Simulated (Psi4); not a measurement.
**CH4ClSi (SMILES [SiH2]CCl): UB3LYP/6-31G(d) (Cartesian functions)**

What is the vertical doublet–quartet gap of CH4ClSi at UB3LYP/6-31G* (Cartesian functions)? 

The calculation is run with Psi4 1.11.

### Step 1. The structure to begin with

CH4ClSi has 7 atoms, charge 0, and is taken as a doublet. As SMILES, `[SiH2]CCl`. The coordinates come from a GFN2-xTB relaxation. This is one conformer, not always the lowest.

Bond lengths: Si1–C2 1.907 Å, C2–Cl3 1.791 Å, Si1–H4 1.453 Å, Si1–H5 1.458 Å, C2–H6 1.088 Å, C2–H7 1.090 Å. Angles: Si1–C2–Cl3 109.2°, Si1–C2–H6 113.5°, Si1–C2–H7 112.5°, Cl3–C2–H6 106.7°, Cl3–C2–H7 106.2°, C2–Si1–H4 111.2°, C2–Si1–H5 109.9°, H6–C2–H7 108.3°, H4–Si1–H5 116.2°.

### Step 2. Energy and forces at UB3LYP/6-31G(d) (Cartesian functions)

ch4clsi.xyz

```xyz
7
CH4ClSi
Si    -0.545550     0.186730    -1.006000
C      0.561640    -0.080140     0.523650
Cl     0.748560    -1.837440     0.815800
H     -1.797100    -0.541410    -0.881770
H     -0.656700     1.611140    -1.294190
H      1.563960     0.327040     0.409970
H      0.125200     0.334090     1.432550
```

ch4clsi.py

```python
import psi4

psi4.set_memory('1600 MB')
psi4.set_num_threads(1)
psi4.core.set_output_file('output.dat', False)

with open('ch4clsi.xyz') as f:
    atoms = ''.join(f.readlines()[2:])
molecule = psi4.geometry('0 2\n' + atoms + 'symmetry c1')

options = {'reference': 'uks', 'puream': False, 'e_convergence': 1e-09, 'd_convergence': 1e-08, 'scf_type': 'pk', 'dft_radial_points': 99, 'dft_spherical_points': 590, 'maxiter': 200}
psi4.set_options(options)

energy_value, wavefunction = psi4.gradient('b3lyp/6-31G*', return_wfn=True)
psi4.oeprop(wavefunction, 'MULLIKEN_CHARGES', 'WIBERG_LOWDIN_INDICES', 'LOWDIN_CHARGES')
print('gradient / Eh bohr^-1')
print(energy_value.np.round(6))
print(f'energy = {wavefunction.energy():.10f} Eh')
```

On the command line:

```sh
$ python ch4clsi.py
```

output.dat:

```text
[...]
  Running in c1 symmetry.
[...]
  Nuclear repulsion =  132.998830648803732
[...]
  Multiplicity = 2
[...]
  Nalpha       = 21
  Nbeta        = 20
[...]
    Number of basis functions: 61
[...]
   @UKS iter   1:  -790.02244139342997   -2.54239e-01   7.70299e-03 ADIIS/DIIS
[...]
   @UKS iter  12:  -790.14378952974801   -1.25056e-12   5.03879e-09 DIIS
[...]
   @S^2 Observed:                7.514863728E-01
[...]
  @UKS Final Energy:  -790.14378952974801
   => Energetics <=
    Nuclear Repulsion Energy =            132.9988306488037324
    One-Electron Energy =               -1354.7931847461809411
    Two-Electron Energy =                 476.8468782619596595
    DFT Exchange-Correlation Energy =     -45.1963136943304775
    Empirical Dispersion Energy =           0.0000000000000000
    VV10 Nonlocal Energy =                  0.0000000000000000
    Total Energy =                       -790.1437895297480054
[...]
 Multipole Moments:
 ------------------------------------------------------------------------------------
     Multipole            Electronic (a.u.)      Nuclear  (a.u.)        Total (a.u.)
 ------------------------------------------------------------------------------------
 L = 1.  Multiply by 2.5417464519 to convert [e a0] to [Debye]
 Dipole X            :          1.9420191           -2.0245422           -0.0825231
 Dipole Y            :         -4.6596204            5.4152602            0.7556398
 Dipole Z            :          1.3078400           -1.3102799           -0.0024398
 Magnitude           :                                                    0.7601365
[...]
  -Total Gradient:
     Atom            X                  Y                   Z
    ------   -----------------  -----------------  -----------------
       1       -0.018554295909     0.006665900902     0.002633769834
       2        0.004006223802    -0.003969805576     0.000779163426
       3       -0.001997967884     0.013135172419    -0.002759091426
       4        0.012268018984     0.003087946975    -0.002394723180
       5        0.004746314632    -0.012377900076     0.001594212450
       6       -0.001476892107    -0.003464898419     0.001949077243
       7        0.001007699861    -0.003075919971    -0.001800693885
[...]
  Mulliken Charges: (a.u.)
   Center  Symbol    Alpha    Beta     Spin     Total
       1    SI     7.34600  6.36521  0.98079  0.28879
       2     C     3.27987  3.28452 -0.00465 -0.56440
       3    CL     8.53583  8.53794 -0.00211 -0.07378
       4     H     0.51738  0.51353  0.00385 -0.03092
       5     H     0.52553  0.52205  0.00348 -0.04758
       6     H     0.39350  0.39288  0.00061  0.21362
       7     H     0.40188  0.38385  0.01803  0.21427
   Total alpha = 21.00000, Total beta = 20.00000, Total charge =  0.00000
  Lowdin Charges: (a.u.)
[...]
```

On the terminal:

```text
gradient / Eh bohr^-1
[[-0.018554  0.006666  0.002634]
 [ 0.004006 -0.00397   0.000779]
 [-0.001998  0.013135 -0.002759]
 [ 0.012268  0.003088 -0.002395]
 [ 0.004746 -0.012378  0.001594]
 [-0.001477 -0.003465  0.001949]
 [ 0.001008 -0.003076 -0.001801]]
energy = -790.1437895297 Eh
```

Wall time 23 s (1 thread of Intel Xeon Platinum 8375C at 2.90GHz (Ice Lake), shared host); peak memory 0.85 GiB.

### Step 3. The quartet, same level

ch4clsi_ase.py

```python
import numpy as np
from ase.calculators.psi4 import Psi4
from ase import Atoms

a = Atoms(['Si', 'C', 'Cl', 'H', 'H', 'H', 'H'], positions=[
    [-0.545550, 0.186730, -1.006000],
    [0.561640, -0.080140, 0.523650],
    [0.748560, -1.837440, 0.815800],
    [-1.797100, -0.541410, -0.881770],
    [-0.656700, 1.611140, -1.294190],
    [1.563960, 0.327040, 0.409970],
    [0.125200, 0.334090, 1.432550],
])
calc = Psi4(atoms=a, method='b3lyp', basis='6-31G*', memory='1600MB', num_threads=1, charge=0, multiplicity=4, label='ch4clsi', reference='uks')
calc.psi4.set_options({'puream': False, 'e_convergence': 1e-09, 'd_convergence': 1e-08, 'scf_type': 'pk', 'dft_radial_points': 99, 'dft_spherical_points': 590, 'maxiter': 200})
a.calc = calc

forces = a.get_forces()
print(f'energy: {a.get_potential_energy():.6f} eV')
print('forces / eV A^-1')
print(np.round(forces, 5))
```

On the command line:

```sh
$ python ch4clsi_ase.py
```

ch4clsi.dat:

```text
[...]
  Running in c1 symmetry.
[...]
  Nuclear repulsion =  132.998830648803732
[...]
  Multiplicity = 4
[...]
  Nalpha       = 22
  Nbeta        = 19
[...]
    Number of basis functions: 61
[...]
   @UKS iter   1:  -789.71151044591693    5.66917e-02   1.00605e-02 ADIIS/DIIS
[...]
   @UKS iter  16:  -789.91799667094540   -6.13909e-12   7.30825e-09 DIIS
[...]
   @S^2 Observed:                3.754394161E+00
[...]
    Orbital Energies [Eh]
    ---------------------
    Alpha Occupied:
       1A   -101.584716     2A    -66.153594     3A    -10.204200
       4A     -9.498458     5A     -7.265752     6A     -7.257247
       7A     -7.249395     8A     -5.304563     9A     -3.666262
      10A     -3.663407    11A     -3.660261    12A     -0.891512
      13A     -0.696944    14A     -0.543192    15A     -0.460445
      16A     -0.455127    17A     -0.411429    18A     -0.374216
      19A     -0.337787    20A     -0.329945    21A     -0.218457
      22A     -0.068458
    Alpha Virtual:
      23A      0.026106    24A      0.072818    25A      0.087652
[...]
  @UKS Final Energy:  -789.91799667094540
   => Energetics <=
    Nuclear Repulsion Energy =            132.9988306488037324
    One-Electron Energy =               -1354.0347904123489116
    Two-Electron Energy =                 476.3065009075443186
    DFT Exchange-Correlation Energy =     -45.1885378149445032
    Empirical Dispersion Energy =           0.0000000000000000
    VV10 Nonlocal Energy =                  0.0000000000000000
    Total Energy =                       -789.9179966709453993
[...]
 Multipole Moments:
 ------------------------------------------------------------------------------------
     Multipole            Electronic (a.u.)      Nuclear  (a.u.)        Total (a.u.)
 ------------------------------------------------------------------------------------
 L = 1.  Multiply by 2.5417464519 to convert [e a0] to [Debye]
 Dipole X            :          1.9741381           -2.0245422           -0.0504041
 Dipole Y            :         -5.0361139            5.4152602            0.3791463
 Dipole Z            :          1.4527217           -1.3102799            0.1424418
 Magnitude           :                                                    0.4081448
[...]
  -Total Gradient:
     Atom            X                  Y                   Z
    ------   -----------------  -----------------  -----------------
       1       -0.018193574601    -0.007379253007     0.009737291442
       2       -0.000210031873    -0.105308826404    -0.006864485306
       3       -0.014862643168     0.134138649799    -0.021574182042
       4        0.012007556163     0.004416912163    -0.004652976387
       5        0.009892770205    -0.013250467615     0.007711612896
       6       -0.002304924949    -0.005072282984     0.014859324356
       7        0.013670072403    -0.007543959661     0.000785297692
[...]
```

The script printed:

```text
energy: -21494.763535 eV
forces / eV A^-1
[[ 0.93555  0.37946 -0.50071]
 [ 0.0108   5.4152   0.35299]
 [ 0.76427 -6.89769  1.10939]
 [-0.61745 -0.22713  0.23927]
 [-0.50871  0.68137 -0.39655]
 [ 0.11852  0.26083 -0.7641 ]
 [-0.70294  0.38793 -0.04038]]
```

Wall time 29 s (1 thread of Intel Xeon Platinum 8375C at 2.90GHz (Ice Lake), shared host); peak memory 0.86 GiB.

### Step 4. Results

Level: UB3LYP/6-31G* (Cartesian functions).

| quantity | value |
| --- | --- |
| doublet: total energy | -790.14379 Eh |
| doublet: dipole moment | 1.93 D |
| doublet: HOMO energy (highest over α and β) | -5.88 eV |
| doublet: LUMO energy (lowest over α and β) | -2.69 eV |
| doublet: ⟨S²⟩ | 0.751 |
| doublet: largest force on an atom | 1.023 eV/Å |
| quartet: total energy | -789.91800 Eh |
| quartet: dipole moment | 1.04 D |
| quartet: HOMO energy (highest over α and β) | -1.86 eV |
| quartet: ⟨S²⟩ | 3.754 |
| quartet: largest force on an atom | 7.028 eV/Å |
| vertical energy of the quartet above the doublet | 6.144 eV |

**Reading.** At this shape the quartet lies 6.14 eV (593 kJ/mol) above the doublet. The largest force (doublet) is 1.02 eV/Å: the shape isn't a stationary point for this species at this level.
